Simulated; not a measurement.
Spin states of [phosphine]+, started from a rough parent molecule geometry. Each multiplicity (2, 4) was relaxed separately, from its own PBE0/def2-TZVP geometry; that of the doublet:

```xyz
4

P      0.0221    -0.0066     0.2772
H     -0.5422     1.2449    -0.0205
H      1.3341    -0.1527    -0.2028
H     -0.8140    -1.0857    -0.0539
```

Charge 1. Energies are electronic, without zero-point terms. Only these multiplicities were tried. The multiplicity alone is fixed; the spatial state is the one that the search reached.

Results with frozen-core CCSD(T)/def2-TZVP (unrestricted):

| state | ΔE (kcal/mol) | <S²> of the reference | point group | bonding | Hessian |
|---|---|---|---|---|---|
| doublet | 0.0 | 0.76 | C3v | same bonds | minimum |
| quartet | 100.7 | 3.76 | Cs | complex of H2P + H (closest contact H···H 2.4 Å, total charge +1) | minimum of the loosely bound pieces |

- doublet: Distances (Å): P1–H2 1.400, P1–H3 1.400, P1–H4 1.400; angles (°): H2–P1–H3 113.3, H2–P1–H4 113.3, H3–P1–H4 113.3.
- quartet: Bonds (Å): P1–H3 1.412, P1–H4 1.414; angles (°): H3–P1–H4 122.2; closest contact between the pieces: H2···H4 2.35.

quartet: Which piece holds the charge and spin is not read from the run.
quartet: Distances between the pieces and their soft modes are only loosely converged.
